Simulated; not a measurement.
Results of PBEsol (plane waves, PAW) for bcc Ta.

Settings: plane-wave cutoff 520 eV, 28×28×28 k mesh, Fermi–Dirac smearing of 0.06 eV, scalar-relativistic PAW data made under PBE.

Computed at the level's own relaxed cell.

Hill averages of the elastic tensor: K = 207.1 GPa, G = 68.3 GPa. Volume 17.660 Å³/atom, mean atomic mass 180.948 u.

Work out the density, the sound velocities of a polycrystal and the elastic Debye temperature, and Pugh's ratio at this level.

ρ = 1.66054 × 180.948/17.660 = 17.014 g/cm³. v_l = √[(K + 4G/3)/ρ] = 4.186 km/s and v_t = √(G/ρ) = 2.004 km/s. The mean follows from 3/v_m³ = 1/v_l³ + 2/v_t³: v_m = 2.254 km/s. Θ_D = (ħ/k_B) v_m (6π²/V)^(1/3) = 76.38 K Å s/km × 2.254 × 1.4968 Å⁻¹ = 258 K, counting all atoms of the cell. K/G = 3.03, to be set beside Pugh's rough bound of 1.75 between brittle and ductile metals.

Note: shear constants of such metals converge slowly with the k mesh.
